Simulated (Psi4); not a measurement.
**doublet C2H2S−: levels of theory compared**

Wanted: a comparison of 3 runs (U-r2SCAN/def2-SVPD, UPBE/def2-SVPD, UTPSS/def2-SVPD) of doublet C2H2S−. 

The results are computed with Psi4 1.11.

**1. Starting point**

C2H2S− has 5 atoms, charge -1, and is taken as a doublet. As SMILES of the parent species, `C#CS`. The shape is that of a PBE0-D4/def2-TZVP optimisation. That shape belongs to the parent species and isn't relaxed for this state.

Bond lengths: C1–C2 1.204 Å, C2–S3 1.679 Å, C1–H4 1.064 Å, S3–H5 1.346 Å. Angles: C1–C2–S3 175.2°, C2–C1–H4 179.3°, C2–S3–H5 96.7°.

**2. The energy at U-r2SCAN/def2-SVPD (run 1)**

Input file c2h2s.py:

```python
import psi4

psi4.set_memory('1600 MB')
psi4.set_num_threads(1)
psi4.set_output_file('psi4.out', False)

m = psi4.geometry("""
-1 2
C     -1.196800    -0.342000     0.001900
C      0.000700    -0.223700     0.026100
S      1.678900    -0.197600     0.083400
H     -2.256800    -0.433400    -0.021800
H      1.823900     1.123100    -0.131000
symmetry c1
no_reorient
no_com
""")

psi4.set_options({
    'basis': 'def2-SVPD',
    'reference': 'uks',
    'puream': True,
    'e_convergence': 1e-09,
    'd_convergence': 1e-08,
    'scf_type': 'pk',
    'dft_radial_points': 99,
    'dft_spherical_points': 590,
    'maxiter': 100,
})

E, wfn = psi4.energy("R2SCAN", molecule=m, return_wfn=True)
psi4.oeprop(wfn, "DIPOLE", "MULLIKEN_CHARGES", "MAYER_INDICES")
print('E =', round(E, 9))
for k, v in sorted(psi4.core.scalar_variables().items()):
    print(f'{k:45s} {v:18.10f}')
```

Started as:

```bash
$ python c2h2s.py
```

psi4.out:

```text
[...]
  Running in c1 symmetry.
[...]
  Nuclear repulsion =   78.999381575899974
[...]
  Multiplicity = 2
[...]
  Nalpha       = 16
  Nbeta        = 15
[...]
    Number of basis functions: 83
[...]
   @UKS iter   1:  -474.67517251322238    2.91256e-01   1.08290e-02 ADIIS/DIIS
[...]
   @UKS iter  18:  -475.22448997991694   -2.78533e-12   3.96367e-09 DIIS
[...]
   @S^2 Observed:                7.523207520E-01
[...]
  @UKS Final Energy:  -475.22448997991694
   => Energetics <=
    Nuclear Repulsion Energy =             78.9993815758999745
    One-Electron Energy =                -815.0365646083741922
    Two-Electron Energy =                 298.0820517989831160
    DFT Exchange-Correlation Energy =     -37.2693587464258229
    Empirical Dispersion Energy =           0.0000000000000000
    VV10 Nonlocal Energy =                  0.0000000000000000
    Total Energy =                       -475.2244899799169389
[...]
 Multipole Moments:
 ------------------------------------------------------------------------------------
     Multipole            Electronic (a.u.)      Nuclear  (a.u.)        Total (a.u.)
 ------------------------------------------------------------------------------------
 L = 1.  Multiply by 2.5417464519 to convert [e a0] to [Debye]
 Dipole X            :        -38.2348600           36.3827081           -1.8521518
 Dipole Y            :         10.0482489          -11.0853224           -1.0370736
 Dipole Z            :         -2.4248434            2.5503744            0.1255309
 Magnitude           :                                                    2.1264397
[...]
```

On the terminal:

```text
E = -475.22448998
CURRENT ENERGY                                   -475.2244899799
CURRENT REFERENCE ENERGY                         -475.2244899799
DD SOLVATION ENERGY                                 0.0000000000
DFT FUNCTIONAL TOTAL ENERGY                      -475.2244899799
DFT TOTAL ENERGY                                 -475.2244899799
DFT VV10 ENERGY                                     0.0000000000
DFT XC ENERGY                                     -37.2693587464
GRID ELECTRONS ALPHA                               15.9999994135
GRID ELECTRONS BETA                                14.9999998183
GRID ELECTRONS TOTAL                               30.9999992318
NUCLEAR REPULSION ENERGY                           78.9993815759
ONE-ELECTRON ENERGY                              -815.0365646084
PCM POLARIZATION ENERGY                             0.0000000000
PE ENERGY                                           0.0000000000
SCF ITERATION ENERGY                             -475.2244899799
SCF ITERATIONS                                     18.0000000000
SCF TOTAL ENERGY                                 -475.2244899799
TWO-ELECTRON ENERGY                               298.0820517990
XC GRID RADIAL POINTS                              99.0000000000
XC GRID SPHERICAL POINTS                          590.0000000000
XC GRID TOTAL POINTS                           282698.0000000000
```

It took 39 s on 1 thread of Intel Xeon 6975P-C (Granite Rapids), shared host; peak memory 1.1 GiB.

**3. The energy at UPBE/def2-SVPD (run 2)**

Input file job.in:

```
memory 1600 MB

molecule {
  -1 2
  C     -1.196800    -0.342000     0.001900
  C      0.000700    -0.223700     0.026100
  S      1.678900    -0.197600     0.083400
  H     -2.256800    -0.433400    -0.021800
  H      1.823900     1.123100    -0.131000
  units angstrom
  symmetry c1
}

set reference uks
set puream true
set e_convergence 1e-09
set d_convergence 1e-08
set scf_type pk
set dft_radial_points 99
set dft_spherical_points 590
set maxiter 100

energy('pbe/def2-SVPD')
```

Started as:

```bash
$ psi4 -n 1 job.in job.out
```

job.out:

```text
[...]
  Running in c1 symmetry.
[...]
  Nuclear repulsion =   78.999381575899974
[...]
  Multiplicity = 2
[...]
  Nalpha       = 16
  Nbeta        = 15
[...]
    Number of basis functions: 83
[...]
   @UKS iter   1:  -474.37278413113330    4.28269e-01   1.18721e-02 ADIIS/DIIS
[...]
   @UKS iter  16:  -475.03358682922868   -3.86535e-12   5.84631e-09 DIIS
[...]
   @S^2 Observed:                7.508125694E-01
[...]
  @UKS Final Energy:  -475.03358682922868
   => Energetics <=
    Nuclear Repulsion Energy =             78.9993815758999745
    One-Electron Energy =                -814.9359272061731190
    Two-Electron Energy =                 297.9641625922732828
    DFT Exchange-Correlation Energy =     -37.0612037912288201
    Empirical Dispersion Energy =           0.0000000000000000
    VV10 Nonlocal Energy =                  0.0000000000000000
    Total Energy =                       -475.0335868292286818
[...]
 Multipole Moments:
 ------------------------------------------------------------------------------------
     Multipole            Electronic (a.u.)      Nuclear  (a.u.)        Total (a.u.)
 ------------------------------------------------------------------------------------
 L = 1.  Multiply by 2.5417464519 to convert [e a0] to [Debye]
 Dipole X            :          1.1234947           -1.6366175           -0.5131228
 Dipole Y            :         -2.3830255            1.0482953           -1.3347303
 Dipole Z            :          0.4376582           -0.2344416            0.2032166
 Magnitude           :                                                    1.4443327
[...]
```

Run time: 18 s. Hardware: 1 thread of Intel Xeon 6975P-C (Granite Rapids), shared host; peak memory 0.92 GiB.

**4. The energy at UTPSS/def2-SVPD (run 3)**

Input file calc.dat:

```
memory 1600 mb

molecule molecule1 {
  -1 2
  C     -1.196800    -0.342000     0.001900
  C      0.000700    -0.223700     0.026100
  S      1.678900    -0.197600     0.083400
  H     -2.256800    -0.433400    -0.021800
  H      1.823900     1.123100    -0.131000
  symmetry c1
  no_reorient
  no_com
}

set basis def2-SVPD
set reference uks
set puream true
set e_convergence 1e-09
set d_convergence 1e-08
set scf_type pk
set dft_radial_points 99
set dft_spherical_points 590
set maxiter 100

energy('tpss')
```

Started as:

```bash
$ psi4 calc.dat calc.out -n 1
```

calc.out:

```text
[...]
  Running in c1 symmetry.
[...]
  Nuclear repulsion =   78.999381575899974
[...]
  Multiplicity = 2
[...]
  Nalpha       = 16
  Nbeta        = 15
[...]
    Number of basis functions: 83
[...]
   @UKS iter   1:  -474.73226969180172    3.58934e-01   1.13902e-02 DIIS/ADIIS
[...]
   @UKS iter  17:  -475.33991551400879   -1.76215e-12   3.09257e-09 DIIS
[...]
   @S^2 Observed:                7.512849384E-01
[...]
  @UKS Final Energy:  -475.33991551400879
   => Energetics <=
    Nuclear Repulsion Energy =             78.9993815758999745
    One-Electron Energy =                -815.0616126202245368
    Two-Electron Energy =                 298.1136009132285380
    DFT Exchange-Correlation Energy =     -37.3912853829127698
    Empirical Dispersion Energy =           0.0000000000000000
    VV10 Nonlocal Energy =                  0.0000000000000000
    Total Energy =                       -475.3399155140087942
[...]
 Multipole Moments:
 ------------------------------------------------------------------------------------
     Multipole            Electronic (a.u.)      Nuclear  (a.u.)        Total (a.u.)
 ------------------------------------------------------------------------------------
 L = 1.  Multiply by 2.5417464519 to convert [e a0] to [Debye]
 Dipole X            :        -38.2154319           36.3827081           -1.8327238
 Dipole Y            :         10.0655420          -11.0853224           -1.0197804
 Dipole Z            :         -2.4270012            2.5503744            0.1233732
 Magnitude           :                                                    2.1009640
[...]
```

Wall time 45 s (1 thread of Intel Xeon 6975P-C (Granite Rapids), shared host); peak memory 1.1 GiB.

**5. The series**

```tsv
run	level	properties	energy (Eh)	HOMO energy (eV)	LUMO energy (eV)	⟨S²⟩	wall time
1	U-r2SCAN/def2-SVPD	(dipole, mulliken, mayer)	-475.224490	3.24	4.12	0.752	39 s
2	UPBE/def2-SVPD	–	-475.033587	3.19	3.73	0.751	18 s
3	UTPSS/def2-SVPD	–	-475.339916	3.33	3.75	0.751	45 s
```

**6. What came out**

```
                                 quantity          value
                      run 3: total energy  -475.33992 Eh
run 3: HOMO energy (highest over α and β)        3.33 eV
 run 3: LUMO energy (lowest over α and β)        3.75 eV
                              run 3: ⟨S²⟩          0.751
```

Totals of different functionals can't be ranked against each other. In runs 1, 2, 3 the HOMO lies above zero, so the outermost electron may be held by the basis alone. All runs together took 1.7 min, the longest 45 s.
